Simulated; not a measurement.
C₃H₃NO, SMILES `c1cnoc1`. The species carries charge 0 and has multiplicity 1. Geometry: relaxed with PBE0-D4/def2-TZVP.

```xyz
8

C    -0.607   -0.488   -0.056
C     0.779   -0.729   -0.216
N     1.486    0.351   -0.042
O     0.582    1.344    0.239
C    -0.648    0.833    0.228
H    -1.427   -1.180   -0.138
H     1.285   -1.654   -0.452
H    -1.451    1.523    0.437
```

(1) What is the dipole moment at B3LYP/def2-TZVPP? (Estimate.)

(2) And with PBE, r2SCAN, ωB97M-V? (Best estimate.)

(3) Give the Mulliken charges with B3LYP, ωB97M-V, PBE in def2-TZVPP. (Estimate.)

## Answers

(1) Computed: 2.95 D, with components (-2.63, -1.34, -0.08) D in this frame, pointing from negative to positive charge.

(2) The program gave: PBE 2.79 D, r2SCAN 2.88 D, ωB97M-V 2.94 D.

(3) Computed: 
```csv
atom,B3LYP,ωB97M-V,PBE
C1,-0.18,-0.17,-0.13
C2,-0.04,-0.03,-0.08
N3,-0.11,-0.12,-0.10
O4,-0.12,-0.11,-0.06
C5,0.03,0.04,0.00
H6,0.14,0.13,0.13
H7,0.13,0.13,0.11
H8,0.15,0.14,0.13
```

B3LYP here is the variant with VWN-RPA as its local correlation; programs differ in this.

Wall times of runs on this molecule (8 atoms): PBE0-D4/def2-TZVPP single point, 1.2 s; B97M-V/def2-TZVPP single point, 3.9 s; PBE0-D4/def2-TZVP relaxation, 10 s; PBE0-D4/def2-TZVP vibrational analysis, 50 s. They ran on 4 threads of Arm Neoverse V2. The hosts were shared, so the times are rough. The program was a development build.
